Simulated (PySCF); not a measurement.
Compound: C4H7OS (doublet state).
Z-matrix (Å and degrees, GFN2-xTB geometry), rows numbered from 1:
```
C 
S   1  1.8119
C   2  1.8890  1   96.50
C   3  1.4552  2  114.28  1  -166.74
C   4  1.4825  3   87.33  2   109.25
O   3  1.4104  2  111.19  1   -64.66
H   1  1.0847  2  106.84  3   169.63
H   1  1.0860  2  108.37  3    50.56
H   1  1.0869  2  109.79  3   -70.85
H   3  1.0926  2  103.56  1    58.44
H   4  1.0677  3  133.19  2   -45.41
H   5  1.0956  4  117.15  3   118.85
H   5  1.0983  4  116.50  3  -109.68
```

The hyperfine couplings belong to this conformer and change with its torsions.

As a line formula: `CS[C@H]1[CH]CO1` [radical].

The calculation used PySCF, UKS B3LYP, pcH-1 on C H O S, non-relativistic, mean-field spin-orbit, GIAO. The structure is a single GFN2-xTB conformer in the gas phase; no vibrational or solvent corrections. Couplings are sensitive to structure, and on GFN2-xTB geometries they can be far from those on DFT ones. The SCF solution wasn't tested for stability.

Principal values of hyperfine tensors in MHz (contact, dipolar and spin–orbit terms together), for some of the nuclei:

```
atom  isotope      A1      A2      A3
  C4      13C   42.01   43.81  276.39
 H13       1H  101.91  102.95  113.34
 H12       1H   92.82   93.40  106.50
 H10       1H   85.55   86.82   97.92
 H11       1H  -87.82  -52.66  -13.39
  C3      13C  -37.08  -33.13  -28.51
  S2      33S   20.07   20.62   50.37
  H7       1H    6.18    7.43    9.18
```

Problem. Give the isotropic coupling of each nucleus in MHz and in mT (g = 2.0035), and the anisotropic part.

Solution. a_iso = (A1 + A2 + A3)/3, Ti = Ai − a_iso; 1 mT corresponds to 28.041 MHz. The tensors hold a spin–orbit part: the run splits a_iso into a_FC + a_SO, and T includes its anisotropic share.

| atom | a_iso (MHz) | a_FC | a_SO | a_iso (mT) | T1 | T2 | T3 |
| --- | --- | --- | --- | --- | --- | --- | --- |
| C4 | 120.74 | 120.82 | -0.08 | 4.306 | -78.72 | -76.93 | 155.65 |
| H13 | 106.07 | 106.07 | 0.00 | 3.783 | -4.16 | -3.11 | 7.27 |
| H12 | 97.57 | 97.57 | 0.00 | 3.480 | -4.75 | -4.17 | 8.92 |
| H10 | 90.10 | 90.11 | -0.01 | 3.213 | -4.55 | -3.28 | 7.82 |
| H11 | -51.29 | -51.31 | 0.02 | -1.829 | -36.53 | -1.37 | 37.90 |
| C3 | -32.91 | -32.90 | -0.01 | -1.174 | -4.17 | -0.23 | 4.40 |
| S2 | 30.35 | 30.21 | 0.15 | 1.082 | -10.28 | -9.74 | 20.01 |
| H7 | 7.60 | 7.59 | 0.00 | 0.271 | -1.42 | -0.16 | 1.58 |

Problem. What spin density at the nucleus of H10 lies behind its contact coupling (g_N = 5.58569)?

Solution. a_FC = (2μ0/3) gₑ μB g_N μN ρ(0)/(2S·h) = 800.24 MHz × g_N × ρ(0)/(2S), with ρ in bohr⁻³. With a_FC = 90.11 MHz and 2S = 1, ρ(0) = 0.02016 bohr⁻³. In magnitude that is 6.3 % of the 1/π = 0.318 of a free hydrogen atom.

Problem. C5 (13C, g_N = 1.40482) isn't in the table. Its spin density at the nucleus is -0.02849 bohr⁻³. What is its contact coupling?

Solution. By the same relation, a_FC = -32.0 MHz. Its full tensor has the principal values -34.77, -32.07, -29.23 MHz.

Problem. Name the largest traceless tensor T of the table and describe it.

Solution. C4: -78.7, -76.9, 155.6 MHz, axial, in the ratio −1:−1:+2, the form that spin in one p orbital centred on that nucleus gives.

Problem. In a single crystal, with the field along each principal axis of the tensor of H13 in turn, what first-order splitting does this nucleus give (isotropic g, quadrupole terms neglected)?

Solution. 2 lines (I = 1/2), spaced by |A_i|/(g × 13.996): 3.63, 3.67, 4.04 mT along the axes of A1, A2 and A3.

Hardware: one thread, AMD EPYC 7B13 (x86_64), no GPU, on a shared host. Cost: 37 s of wall time (grids of density and orbitals included), 0.89 GiB resident at most.
